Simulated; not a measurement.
in.yaml

```yaml
crystal:
  periodic: [false, false, false]
  atoms:
    - {symbol: B, position_ang: [0.000000, 0.000000, 0.000000]}
    - {symbol: O, position_ang: [0.000000, 0.000000, 1.955000]}
basis:
  gaussian: {orbitals: cc-pVTZ}
magnetization: {spin_polarized: false, initial_magnetization: 4}
correlation: {active_space: {ras: {orbitals: [2, 4, 52], electrons: 8, max_holes: 2, max_particles: 2}, fixed_orbitals: true}}
scf: {lower_state_search: off}
```

```sh
$ dft run in.yaml --threads 1 --pin off --events-out ev --progress --plain --max-ram 2393MiB
```

Q: How does this run end?

A: Refused. The input was made wrong on purpose (multiplicity of wrong parity), so the run isn't a sound calculation of what was asked.
```
Error: a molecule whose nuclei and cores have a total charge of 13 cannot have a net charge of 0 together with 4 unpaired electrons
```

The calculation behind this (2 atoms in its input) lasted 0.03 s of wall time on one thread of Arm Neoverse V2. The host was shared with other jobs. The program was a development build.
